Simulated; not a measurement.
The input, for the program:

```yaml
crystal:
  periodic: [false, false, false]
  atoms:
    - {symbol: C, position_ang: [0.013780, 0.013674, -0.013723]}
    - {symbol: H, position_ang: [0.641817, 0.643685, 0.615499]}
    - {symbol: H, position_ang: [-0.837125, -0.830698, 0.833638]}
    - {symbol: H, position_ang: [-0.612814, 0.641839, -0.646220]}
    - {symbol: H, position_ang: [0.643918, -0.617770, -0.639397]}
basis:
  gaussian: {orbitals: def2-mTZVP}
correlation: {method: fic_mrcisd_q, electrons: outside_noble_gas, active_space: {window: {electrons: 2, orbitals: 6}, states: [{multiplicity: 1, weights: [1, 1]}], root: 0}}
accuracy: high
```

```sh
$ dft run in.yaml --threads 1 --pin off --events-out ev --progress --plain --max-ram 2393MiB
```

Log:

```
634 factors; integrals over basis functions are off by at most 5.5e-9 eV
mean field evaluation 1: about -1091.4765 eV, gradient 2.0e1 eV
mean field evaluation 2: about -1091.4769 eV, gradient 2.0e1 eV
mean field evaluation 4: about -1092.6072 eV, gradient 1.6e0 eV
mean field evaluation 8: about -1092.6209 eV, gradient 2.1e-4 eV
mean field -1092.62085138 eV, -40.1530756831 hartree, gradient 6.5e-8 eV, S^2 0.000000; 0 other end points of the search recorded, 0 dependent functions left out
reference -1092.62085138 eV, -40.1530756831 hartree; 5, 5 occupied and 26, 26 virtual orbitals, 634 factors
state -1093.30962947 eV, -40.1783878113 hartree
state -1083.18002205 eV, -39.8061316047 hartree
contracted CI cycle   1: correlation 0.00000000 eV, 0.0000000000 hartree, residual 1.83e1 eV
contracted CI cycle   2: correlation -3.55660425 eV, -0.1307027956 hartree, residual 4.15e0 eV
contracted CI cycle   3: correlation -3.78604966 eV, -0.1391347589 hartree, residual 1.36e0 eV
contracted CI cycle   4: correlation -3.81140024 eV, -0.1400663755 hartree, residual 4.94e-1 eV
contracted CI cycle   5: correlation -3.81484045 eV, -0.1401928008 hartree, residual 1.82e-1 eV
contracted CI cycle   6: correlation -3.81528931 eV, -0.1402092961 hartree, residual 6.21e-2 eV
...
contracted CI cycle   8: correlation -4.04545290 eV, -0.1486676520 hartree, residual 1.09e-2 eV
contracted CI cycle   9: correlation -4.04545506 eV, -0.1486677313 hartree, residual 5.24e-3 eV
contracted CI cycle  10: correlation -4.04545556 eV, -0.1486677499 hartree, residual 2.54e-3 eV
contracted CI cycle  11: correlation -4.04545568 eV, -0.1486677542 hartree, residual 1.16e-3 eV
contracted CI cycle  12: correlation -4.04545571 eV, -0.1486677552 hartree, residual 5.13e-4 eV
contracted CI cycle  13: correlation -4.04545571 eV, -0.1486677553 hartree, residual 2.25e-4 eV
contracted CI cycle  14: correlation -4.04545571 eV, -0.1486677554 hartree, residual 1.06e-4 eV
contracted CI cycle  15: correlation -4.04545571 eV, -0.1486677554 hartree, residual 5.79e-5 eV
contracted CI cycle  16: correlation -4.04545571 eV, -0.1486677554 hartree, residual 3.36e-5 eV
contracted CI cycle  17: correlation -4.04545571 eV, -0.1486677554 hartree, residual 1.51e-5 eV
state -1083.18002205 eV, -39.8061316047 hartree; corrected -1087.51016682 eV, -39.9652614897 hartree
Total energy: -1097.33759595 eV, -40.3264128489 hartree
```

Natural occupations, averaged over the states: 1.4623 0.5031 0.0248 0.0073 0.0019 0.0006.

Ran on 1 thread of Arm Neoverse V1, shared host: 3 s wall, 0.16 GiB peak host memory.
